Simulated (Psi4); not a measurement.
# A workflow on AlH2O (SMILES [O][AlH2]), part 2 of 4

Psi4 1.11. The steps go on from the part before.

### 3 The singlet cation: a single-point energy at PBE/def2-SVPD (density fitting) (run 2)

The input, job.in:

```
memory 1600 mb

molecule {
  1 1
  O
  Al 1 1.746473
  H 2 1.596506 1 116.34875
  H 2 1.596506 3 127.30161 1 179.95556
  units angstrom
  symmetry c1
}

set {
  basis     def2-SVPD
  reference rks
}

E, wfn = energy('pbe', return_wfn=True)
```

Started as:

```bash
psi4 -i job.in -o job.out -n 1
```

job.out:

```text
Psi4 1.11 release

   => Loading Basis Set <=

    Name: DEF2-SVPD
    Role: ORBITAL
    Keyword: BASIS

         ---------------------------------------------------------
                                   SCF
                              RKS Reference
                        1 Threads,   1525 MiB Core
         ---------------------------------------------------------

  ==> Geometry <==

    Molecular point group: c1
    Full point group: C1

    Geometry (in Angstrom), charge = 1, multiplicity = 1:

       Center              X                  Y                   Z               Mass
    ------------   -----------------  -----------------  -----------------  -----------------
         O            0.000022064149     0.000000250353    -1.157338317731    15.994914619570
         AL           0.000022064149     0.000000250353     0.589134682269    26.981538530000
         H            0.000022064149    -1.430643335880     1.297718013436     1.007825032230
         H           -0.000962940632     1.430632660140     1.297739893842     1.007825032230

  Running in c1 symmetry.

  Rotational constants: A =      4.08622  B =      0.49315  C =      0.44004 [cm^-1]
  Rotational constants: A = 122501.79586  B =  14784.33942  C =  13192.21468 [MHz]
  Nuclear repulsion =   43.294362853373080

  Charge       = 1
  Multiplicity = 1
  Electrons    = 22
  Nalpha       = 11
  Nbeta        = 11

  ==> Algorithm <==

  SCF Algorithm Type is DF.
  DIIS enabled.
  MOM disabled.
  Fractional occupation disabled.
  Guess Type is SAD.
  Energy threshold   = 1.00e-06
  Density threshold  = 1.00e-06
  Integral threshold = 1.00e-12

  ==> Primary Basis <==

  Basis Set: DEF2-SVPD
    Blend: DEF2-SVPD
    Number of shells: 27
    Number of basis functions: 63
    Number of Cartesian functions: 67
    Spherical Harmonics?: true
    Max angular momentum: 2

  ==> DFT Potential <==

   => LibXC <=

    Version 7.1.2

   => Composite Functional: PBE <=

    PBE GGA Exchange-Correlation Functional

    Deriv               =              1
    GGA                 =           TRUE
    Meta                =          FALSE

    Exchange Hybrid     =          FALSE
    MP2 Hybrid          =          FALSE

   => Exchange Functionals <=

    1.0000     XC_GGA_X_PBE

   => Correlation Functionals <=

    1.0000     XC_GGA_C_PBE

   => LibXC Density Thresholds  <==

    XC_GGA_C_PBE:  1.00E-12
    XC_GGA_X_PBE:  1.00E-15

   => Molecular Quadrature <=

    Radial Scheme          =       TREUTLER
    Pruning Scheme         =           NONE
    Nuclear Scheme         =       TREUTLER

    Blocking Scheme        =         OCTREE
    BS radius alpha        =              1
    Pruning alpha          =              1
    Radial Points          =             75
    Spherical Points       =            302
    Total Points           =          88400
    Total Blocks           =            714
    Max Points             =            255
    Max Functions          =             63
    Weights Tolerance      =       1.00E-15

   => Loading Basis Set <=

    Name: (DEF2-SVPD AUX)
    Role: JKFIT
    Keyword: DF_BASIS_SCF

  ==> Integral Setup <==

  DFHelper Memory: AOs need 0.008 GiB; user supplied 0.970 GiB.
  SCF_SUBTYPE=INCORE selected. In-core MEM_DF algorithm will be used.
  Using in-core AOs.

  ==> MemDFJK: Density-Fitted J/K Matrices <==

    J tasked:                   Yes
    K tasked:                    No
    wK tasked:                   No
    Memory [MiB]:               993
    Algorithm:                 Core
    Schwarz Cutoff:           1E-12
    Mask sparsity (%):       0.0504
    Fitting Condition:        1E-10

   => Auxiliary Basis Set <=

  Basis Set: (DEF2-SVPD AUX)
    Blend: DEF2-UNIVERSAL-JKFIT
    Number of shells: 75
    Number of basis functions: 241
    Number of Cartesian functions: 288
    Spherical Harmonics?: true
    Max angular momentum: 4

  Cached 100.0% of DFT collocation blocks in 0.147 [GiB].

  Minimum eigenvalue in the overlap matrix is 8.8398035007E-04.
  Reciprocal condition number of the overlap matrix is 1.6058879755E-04.
    Using symmetric orthogonalization.

  ==> Pre-Iterations <==

  SCF Guess: Superposition of Atomic Densities via on-the-fly atomic UHF (no occupation information).

   -------------------------
    Irrep   Nso     Nmo
   -------------------------
     A         63      63
   -------------------------
    Total      63      63
   -------------------------

  ==> Iterations <==

                           Total Energy        Delta E     RMS |[F,P]|

   @DF-RKS iter SAD:  -317.87427823516634   -3.17874e+02   0.00000e+00
   @DF-RKS iter   1:  -317.38670085098732    4.87577e-01   1.60212e-02 DIIS/ADIIS
   @DF-RKS iter   2:  -308.24122894273904    9.14547e+00   4.01136e-02 DIIS/ADIIS
   @DF-RKS iter   3:  -317.54943005496693   -9.30820e+00   1.30558e-02 DIIS/ADIIS
   @DF-RKS iter   4:  -317.77780818724108   -2.28378e-01   5.74866e-03 DIIS/ADIIS
   @DF-RKS iter   5:  -317.53799371503152    2.39814e-01   1.24770e-02 DIIS/ADIIS
   @DF-RKS iter   6:  -317.95554614941517   -4.17552e-01   5.15481e-03 DIIS/ADIIS
   @DF-RKS iter   7:  -317.81751166402000    1.38034e-01   8.78530e-03 DIIS/ADIIS
   @DF-RKS iter   8:  -317.78669501575166    3.08166e-02   9.25747e-03 DIIS/ADIIS
   @DF-RKS iter   9:  -317.86027239933583   -7.35774e-02   7.77214e-03 DIIS/ADIIS
[... 81 lines of further cycles ...]
   @DF-RKS iter  91:  -318.00523558420514   -3.21669e-02   9.96967e-04 DIIS/ADIIS
   @DF-RKS iter  92:  -318.01349859768669   -8.26301e-03   5.71379e-04 DIIS/ADIIS
   @DF-RKS iter  93:  -317.98774666323737    2.57519e-02   2.05265e-03 DIIS/ADIIS
   @DF-RKS iter  94:  -317.98658813419837    1.15853e-03   2.11264e-03 DIIS/ADIIS
   @DF-RKS iter  95:  -317.85889460082547    1.27694e-01   5.00677e-03 DIIS/ADIIS
   @DF-RKS iter  96:  -317.84414521448031    1.47494e-02   5.13048e-03 DIIS/ADIIS
   @DF-RKS iter  97:  -317.92249116600522   -7.83460e-02   4.05604e-03 DIIS/ADIIS
   @DF-RKS iter  98:  -318.01133533430419   -8.88442e-02   5.68818e-04 DIIS/ADIIS
   @DF-RKS iter  99:  -318.01225741720623   -9.22083e-04   8.74767e-04 DIIS/ADIIS
   @DF-RKS iter 100:  -318.01208952302716    1.67894e-04   8.40361e-04 DIIS/ADIIS

PsiException: Could not converge SCF iterations in 100 iterations.

  Failed to converge.

psi4.driver.p4util.exceptions.SCFConvergenceError: Could not converge SCF iterations in 100 iterations.

Printing out the relevant lines from the Psithon --> Python processed input file:
      symmetry c1
    """)
    core.IO.set_default_namespace("")
    core.set_global_option("BASIS", "def2-SVPD")
    core.set_global_option("REFERENCE", "rks")
--> E, wfn = energy('pbe', return_wfn=True)

!-------------------------------------------------------!
!                                                       !
!  Could not converge SCF iterations in 100 iterations. !
!                                                       !
!-------------------------------------------------------!

    Psi4 run time: 0:00:21.70
```

It took 23 s on 1 thread of Intel Xeon Platinum 8259CL at 2.50GHz (Skylake/Cascade Lake), shared host; peak memory 0.35 GiB.

The run stopped without converging.

### 4 The singlet cation: a single-point energy at PBE/def2-SVPD (density fitting) (run 3)

job.in: that of step 3 with these lines changed.

```diff
@@ -13,4 +13,8 @@
 set {
-  basis     def2-SVPD
-  reference rks
+  basis              def2-SVPD
+  reference          rks
+  level_shift        0.3
+  level_shift_cutoff 1e-09
+  d_convergence      1e-06
+  maxiter            150
 }
```

Started as:

```bash
psi4 -i job.in -o job.out -n 1
```

job.out (excerpt; [...] marks lines left out):

```text
[...]
  Running in c1 symmetry.
[...]
  Nuclear repulsion =   43.294362853373080
[...]
  Multiplicity = 1
[...]
  Nalpha       = 11
  Nbeta        = 11
[...]
    Number of basis functions: 63
[...]
   @DF-RKS iter   1:  -317.38670085098732    4.87577e-01   1.60212e-02 ADIIS/DIIS/SHIFT
[...]
   @DF-RKS iter  83:  -318.01490077871102   -7.04290e-10   9.19680e-07 DIIS/SHIFT
[...]
    Orbital Energies [Eh]
    ---------------------
    Doubly Occupied:
       1A    -55.702099     2A    -19.094317     3A     -4.253476
       4A     -2.863038     5A     -2.857198     6A     -2.856827
       7A     -1.103819     8A     -0.663683     9A     -0.597057
      10A     -0.573087    11A     -0.543765
[...]
  @DF-RKS Final Energy:  -318.01490077871102
   => Energetics <=
    Nuclear Repulsion Energy =             43.2943628533730802
    One-Electron Energy =                -520.9866557503574995
    Two-Electron Energy =                 186.9677970777120208
    DFT Exchange-Correlation Energy =     -27.2904049594385967
    Empirical Dispersion Energy =           0.0000000000000000
    VV10 Nonlocal Energy =                  0.0000000000000000
    Total Energy =                       -318.0149007787110236
[...]
```

It took 20 s on 1 thread of Intel Xeon Platinum 8259CL at 2.50GHz (Skylake/Cascade Lake), shared host; peak memory 0.35 GiB.

### 5 The singlet cation: a structure relaxation at PBE/def2-SVPD (density fitting) (run 4)

The input, calc.inp:

```
memory 1600 mb

molecule m {
  1 1
  O      0.063150    -0.863269     1.412655
  Al     0.011018     0.033034    -0.085374
  H     -1.158297    -0.352740    -1.101598
  H      1.138608     1.145444    -0.285161
  symmetry c1
}

set {
  geom_maxiter 50
}

E, wfn = opt('pbe/def2-SVPD', return_wfn=True)
```

Started as:

```bash
psi4 -n 1 calc.inp calc.out
```

calc.out:

```text
Psi4 1.11 release

gradient() will perform analytic gradient computation.

   => Loading Basis Set <=

    Name: DEF2-SVPD
    Role: ORBITAL
    Keyword: BASIS

         ---------------------------------------------------------
                                   SCF
                              RKS Reference
                        1 Threads,   1525 MiB Core
         ---------------------------------------------------------

  ==> Geometry <==

    Molecular point group: c1
    Full point group: C1

    Geometry (in Angstrom), charge = 1, multiplicity = 1:

       Center              X                  Y                   Z               Mass
    ------------   -----------------  -----------------  -----------------  -----------------
         O            0.034533458636    -0.593939539829     0.992710999656    15.994914619570
         AL          -0.017598541364     0.302363460171    -0.505318000344    26.981538530000
         H           -1.186913541364    -0.083410539829    -1.521542000344     1.007825032230
         H            1.109991458636     1.414773460171    -0.705105000344     1.007825032230

  Running in c1 symmetry.

  Rotational constants: A =      4.08622  B =      0.49315  C =      0.44004 [cm^-1]
  Rotational constants: A = 122501.85637  B =  14784.34082  C =  13192.21650 [MHz]
  Nuclear repulsion =   43.294366532134759

  Charge       = 1
  Multiplicity = 1
  Electrons    = 22
  Nalpha       = 11
  Nbeta        = 11

  ==> Algorithm <==

  SCF Algorithm Type is DF.
  DIIS enabled.
  MOM disabled.
  Fractional occupation disabled.
  Guess Type is SAD.
  Energy threshold   = 1.00e-08
  Density threshold  = 1.00e-08
  Integral threshold = 1.00e-12

  ==> Primary Basis <==

  Basis Set: DEF2-SVPD
    Blend: DEF2-SVPD
    Number of shells: 27
    Number of basis functions: 63
    Number of Cartesian functions: 67
    Spherical Harmonics?: true
    Max angular momentum: 2

  ==> DFT Potential <==

   => LibXC <=

    Version 7.1.2

   => Composite Functional: PBE <=

    PBE GGA Exchange-Correlation Functional

    Deriv               =              1
    GGA                 =           TRUE
    Meta                =          FALSE

    Exchange Hybrid     =          FALSE
    MP2 Hybrid          =          FALSE

   => Exchange Functionals <=

    1.0000     XC_GGA_X_PBE

   => Correlation Functionals <=

    1.0000     XC_GGA_C_PBE

   => LibXC Density Thresholds  <==

    XC_GGA_C_PBE:  1.00E-12
    XC_GGA_X_PBE:  1.00E-15

   => Molecular Quadrature <=

    Radial Scheme          =       TREUTLER
    Pruning Scheme         =           NONE
    Nuclear Scheme         =       TREUTLER

    Blocking Scheme        =         OCTREE
    BS radius alpha        =              1
    Pruning alpha          =              1
    Radial Points          =             75
    Spherical Points       =            302
    Total Points           =          88399
    Total Blocks           =            700
    Max Points             =            256
    Max Functions          =             63
    Weights Tolerance      =       1.00E-15

   => Loading Basis Set <=

    Name: (DEF2-SVPD AUX)
    Role: JKFIT
    Keyword: DF_BASIS_SCF

  ==> Integral Setup <==

  DFHelper Memory: AOs need 0.008 GiB; user supplied 0.971 GiB.
  SCF_SUBTYPE=INCORE selected. In-core MEM_DF algorithm will be used.
  Using in-core AOs.

  ==> MemDFJK: Density-Fitted J/K Matrices <==

    J tasked:                   Yes
    K tasked:                    No
    wK tasked:                   No
    Memory [MiB]:               994
    Algorithm:                 Core
    Schwarz Cutoff:           1E-12
    Mask sparsity (%):       0.0504
    Fitting Condition:        1E-10

   => Auxiliary Basis Set <=

  Basis Set: (DEF2-SVPD AUX)
    Blend: DEF2-UNIVERSAL-JKFIT
    Number of shells: 75
    Number of basis functions: 241
    Number of Cartesian functions: 288
    Spherical Harmonics?: true
    Max angular momentum: 4

  Cached 100.0% of DFT collocation blocks in 0.147 [GiB].

  Minimum eigenvalue in the overlap matrix is 8.8398012993E-04.
  Reciprocal condition number of the overlap matrix is 1.6058874428E-04.
    Using symmetric orthogonalization.

  ==> Pre-Iterations <==

  SCF Guess: Superposition of Atomic Densities via on-the-fly atomic UHF (no occupation information).

   -------------------------
    Irrep   Nso     Nmo
   -------------------------
     A         63      63
   -------------------------
    Total      63      63
   -------------------------

  ==> Iterations <==

                           Total Energy        Delta E     RMS |[F,P]|

   @DF-RKS iter SAD:  -317.87427833951739   -3.17874e+02   0.00000e+00
   @DF-RKS iter   1:  -317.38670113617292    4.87577e-01   1.60212e-02 DIIS/ADIIS
   @DF-RKS iter   2:  -308.24123084388992    9.14547e+00   4.01136e-02 DIIS/ADIIS
   @DF-RKS iter   3:  -317.54943066464170   -9.30820e+00   1.30558e-02 DIIS/ADIIS
   @DF-RKS iter   4:  -317.77780823504975   -2.28378e-01   5.74866e-03 DIIS/ADIIS
   @DF-RKS iter   5:  -317.53799370220202    2.39815e-01   1.24770e-02 DIIS/ADIIS
   @DF-RKS iter   6:  -317.95554660686844   -4.17553e-01   5.15479e-03 DIIS/ADIIS
   @DF-RKS iter   7:  -317.81751204967759    1.38035e-01   8.78529e-03 DIIS/ADIIS
   @DF-RKS iter   8:  -317.78669527898410    3.08168e-02   9.25747e-03 DIIS/ADIIS
   @DF-RKS iter   9:  -317.86028502155017   -7.35897e-02   7.77188e-03 DIIS/ADIIS
[... 81 lines of further cycles ...]
   @DF-RKS iter  91:  -317.78590072551754    2.14539e-01   5.43227e-03 DIIS/ADIIS
   @DF-RKS iter  92:  -317.89010043627104   -1.04200e-01   4.63422e-03 DIIS/ADIIS
   @DF-RKS iter  93:  -317.85366053143508    3.64399e-02   5.04697e-03 DIIS/ADIIS
   @DF-RKS iter  94:  -317.79737321009799    5.62873e-02   5.37290e-03 DIIS/ADIIS
   @DF-RKS iter  95:  -317.94370738819777   -1.46334e-01   3.52986e-03 DIIS/ADIIS
   @DF-RKS iter  96:  -318.01040147047047   -6.66941e-02   1.27089e-03 DIIS/ADIIS
   @DF-RKS iter  97:  -318.01145184529639   -1.05037e-03   1.05827e-03 DIIS/ADIIS
   @DF-RKS iter  98:  -318.01064591079194    8.05935e-04   1.20730e-03 DIIS/ADIIS
   @DF-RKS iter  99:  -318.01087992138667   -2.34011e-04   1.25560e-03 DIIS/ADIIS
   @DF-RKS iter 100:  -317.99127519889879    1.96047e-02   1.82086e-03 DIIS/ADIIS

PsiException: Could not converge SCF iterations in 100 iterations.

  Failed to converge.

psi4.driver.p4util.exceptions.SCFConvergenceError: Could not converge SCF iterations in 100 iterations.

Printing out the relevant lines from the Psithon --> Python processed input file:
      H      1.138608     1.145444    -0.285161
      symmetry c1
    ""","m")
    core.IO.set_default_namespace("m")
    core.set_global_option("GEOM_MAXITER", 50)
--> E, wfn = opt('pbe/def2-SVPD', return_wfn=True)

!-------------------------------------------------------!
!                                                       !
!  Could not converge SCF iterations in 100 iterations. !
!                                                       !
!-------------------------------------------------------!

    Psi4 run time: 0:00:22.92
```

Wall time 25 s (1 thread of Intel Xeon Platinum 8259CL at 2.50GHz (Skylake/Cascade Lake), shared host); peak memory 0.36 GiB.

The iterations ended before the threshold was met.

(Continued in part 3 of 4.)
